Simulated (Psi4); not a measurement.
# BNH6 (SMILES [BH3-][NH3+]) at MP2/def2-TZVP

Aim: the energy change on altering one bond length of BNH6 at MP2/def2-TZVP, from 2 runs. 

Program for the calculation: Psi4 1.11.

3 further runs of the same task are left out: 3 set aside as unsound or not needed.

## (1) The molecule

BNH6 has 8 atoms, charge 0, and is taken as a singlet. As SMILES, `[BH3-][NH3+]`. The shape is that of a PBE0-D4/def2-TZVP optimisation.

Bond lengths: B1–N2 1.639 Å, B1–H3 1.212 Å, B1–H4 1.212 Å, B1–H5 1.212 Å, N2–H6 1.015 Å, N2–H7 1.015 Å, N2–H8 1.015 Å. Some angles: B1–N2–H6 110.9°, B1–N2–H7 110.9°, B1–N2–H8 110.9°, N2–B1–H3 105.3°, N2–B1–H4 105.3°, N2–B1–H5 105.3°, H6–N2–H7 108.0°, H6–N2–H8 108.0°, H7–N2–H8 108.0°, H3–B1–H4 113.3°.

## (2) The energy at MP2/def2-TZVP

input.inp

```
memory 1600 mb

molecule system {
  0 1
  B
  N 1 r2
  H 1 r3 2 a3
  H 1 r4 3 a4 2 d4
  H 1 r5 4 a5 3 d5
  H 2 r6 1 a6 5 d6
  H 2 r7 6 a7 1 d7
  H 2 r8 6 a8 7 d8

  r2 = 1.638759
  r3 = 1.212228
  a3 = 105.26546
  r4 = 1.212215
  a4 = 113.3285
  d4 = -114.50882
  r5 = 1.212161
  a5 = 113.33218
  d5 = 130.97902
  r6 = 1.01489
  a6 = 110.90891
  d6 = 59.9411
  r7 = 1.014951
  a7 = 107.99025
  d7 = 121.72399
  r8 = 1.014915
  a8 = 107.99934
  d8 = 116.54912
  symmetry c1
  no_reorient
  no_com
}

set {
  basis def2-TZVP
  puream true
  e_convergence 1e-09
  d_convergence 1e-08
  scf_type pk
  num_frozen_docc 2
  mp2_type conv
}

energy('mp2')
print_variables()
```

Launch:

```
psi4 -i input.inp -o input.out -n 1
```

input.out:

```text
[...]
  Running in c1 symmetry.
[...]
  Nuclear repulsion =   40.754556459560874
[...]
  Multiplicity = 1
[...]
  Nalpha       = 9
  Nbeta        = 9
[...]
    Number of basis functions: 98
[...]
   @RHF iter   1:   -82.55027169842458   -5.33668e-01   4.15416e-03 DIIS/ADIIS
[...]
   @RHF iter  10:   -82.65205969758748   -7.17648e-12   3.75418e-09 DIIS
[...]
    Orbital Energies [Eh]
    ---------------------
    Doubly Occupied:
       1A    -15.640638     2A     -7.523970     3A     -1.249419
       4A     -0.727187     5A     -0.727150     6A     -0.711825
       7A     -0.512222     8A     -0.412633     9A     -0.412613
[...]
  @RHF Final Energy:   -82.65205969758748
   => Energetics <=
    Nuclear Repulsion Energy =             40.7545564595608738
    One-Electron Energy =                -190.9779169943240902
    Two-Electron Energy =                  67.5713008371757553
    Total Energy =                        -82.6520596975874753
[...]
 Multipole Moments:
 ------------------------------------------------------------------------------------
     Multipole            Electronic (a.u.)      Nuclear  (a.u.)        Total (a.u.)
 ------------------------------------------------------------------------------------
 L = 1.  Multiply by 2.5417464519 to convert [e a0] to [Debye]
 Dipole X            :         -0.0001165            0.0000174           -0.0000991
 Dipole Y            :         -0.0000444            0.0000386           -0.0000058
 Dipole Z            :          1.6576119            0.5120470            2.1696589
 Magnitude           :                                                    2.1696589
[...]
	SCS-MP2 Total Energy (a.u.)        :   -83.01107451427821
	SOS-MP2 Total Energy (a.u.)        :   -82.98728758586613
	SCSN-MP2 Total Energy (a.u.)       :   -82.77765467960322
[...]
	SOS-PI-MP2 Total Energy (a.u.)     :   -83.04315890057924
[...]
	MP2 Total Energy (a.u.)            :   -83.00277705638925
[...]
```

Run time: 13 s. Hardware: 1 thread of Intel Xeon Platinum 8175M at 2.50GHz (Skylake/Cascade Lake), shared host; peak memory 0.56 GiB.

## (3) The distorted shape, same level

job.py

```python
import psi4

psi4.set_memory('1600 MB')
psi4.set_num_threads(1)
psi4.core.set_output_file('bh6n.out', False)

molecule = psi4.geometry("""
0 1
B
N 1 1.638759
H 1 1.8183 2 105.26545
H 1 1.212215 2 105.26098 3 119.99688
H 1 1.212161 4 113.33218 2 -114.50949
H 2 1.01489 1 110.90891 5 59.9411
H 2 1.014951 6 107.99025 1 121.72399
H 2 1.014915 6 107.99934 7 116.54912
units angstrom
symmetry c1
""")

psi4.set_options({
    'basis': 'def2-TZVP',
    'puream': True,
    'e_convergence': 1e-09,
    'd_convergence': 1e-08,
    'scf_type': 'pk',
    'num_frozen_docc': 2,
    'mp2_type': 'conv',
})

E, wfn = psi4.energy("mp2", molecule=molecule, return_wfn=True)
print(f'total energy {E:.8f} hartree = {E * 27.211386:.5f} eV')
```

Launch:

```
python job.py
```

bh6n.out:

```text
[...]
  Running in c1 symmetry.
[...]
  Nuclear repulsion =   39.567700655800131
[...]
  Multiplicity = 1
[...]
  Nalpha       = 9
  Nbeta        = 9
[...]
    Number of basis functions: 98
[...]
   @RHF iter   1:   -82.49546561695215   -6.45612e-01   3.93536e-03 DIIS/ADIIS
[...]
   @RHF iter  10:   -82.58994394790275   -2.46985e-11   8.06739e-09 DIIS
[...]
    Orbital Energies [Eh]
    ---------------------
    Doubly Occupied:
       1A    -15.659171     2A     -7.595995     3A     -1.266875
       4A     -0.743663     5A     -0.743395     6A     -0.718583
       7A     -0.523820     8A     -0.441106     9A     -0.336008
[...]
  @RHF Final Energy:   -82.58994394790275
   => Energetics <=
    Nuclear Repulsion Energy =             39.5677006558001310
    One-Electron Energy =                -188.2580556773203000
    Two-Electron Energy =                  66.1004110736174084
    Total Energy =                        -82.5899439479027535
[...]
 Multipole Moments:
 ------------------------------------------------------------------------------------
     Multipole            Electronic (a.u.)      Nuclear  (a.u.)        Total (a.u.)
 ------------------------------------------------------------------------------------
 L = 1.  Multiply by 2.5417464519 to convert [e a0] to [Debye]
 Dipole X            :         -0.0001230            0.0000176           -0.0001055
 Dipole Y            :         -1.1768898            0.4595985           -0.7172912
 Dipole Z            :          2.0229285            0.3866235            2.4095520
 Magnitude           :                                                    2.5140500
[...]
	SCS-MP2 Total Energy (a.u.)        :   -82.94844446778745
	SOS-MP2 Total Energy (a.u.)        :   -82.92523177406176
	SCSN-MP2 Total Energy (a.u.)       :   -82.71250697077443
[...]
	SOS-PI-MP2 Total Energy (a.u.)     :   -82.98111307842159
[...]
	MP2 Total Energy (a.u.)            :   -82.93898855087900
[...]
```

On the terminal:

```text
Memory set to   1.490 GiB by Python driver.
  Threads set to 1 by Python driver.
total energy -82.93898855 hartree = -2256.88483 eV
```

It took 15 s on 1 thread of Intel Xeon Platinum 8175M at 2.50GHz (Skylake/Cascade Lake), shared host; peak memory 0.56 GiB.

## (4) Summary of results

Level: MP2/def2-TZVP, 2 core orbitals frozen.

| quantity | value |
| --- | --- |
| first shape: total energy | -83.00278 Eh |
| first shape: HOMO energy (Hartree–Fock orbitals) | -11.23 eV |
| first shape: LUMO energy (Hartree–Fock orbitals) | 2.54 eV |
| first shape: HOMO–LUMO gap (Hartree–Fock orbitals) | 13.77 eV |
| first shape: correlation energy (2 core orbitals frozen) | -350.7 mEh |
| distorted shape: total energy | -82.93899 Eh |
| distorted shape: HOMO energy (Hartree–Fock orbitals) | -9.14 eV |
| distorted shape: LUMO energy (Hartree–Fock orbitals) | 2.34 eV |
| distorted shape: HOMO–LUMO gap (Hartree–Fock orbitals) | 11.49 eV |
| distorted shape: correlation energy (2 core orbitals frozen) | -349.0 mEh |
| energy change with the B1–H3 bond stretched from 1.212 to 1.818 Å | 1.736 eV |

**Reading.** With the B1–H3 bond stretched from 1.212 to 1.818 Å the energy rises by 1.74 eV (167 kJ/mol). The first shape isn't relaxed at this level, so the change isn't measured from a minimum.
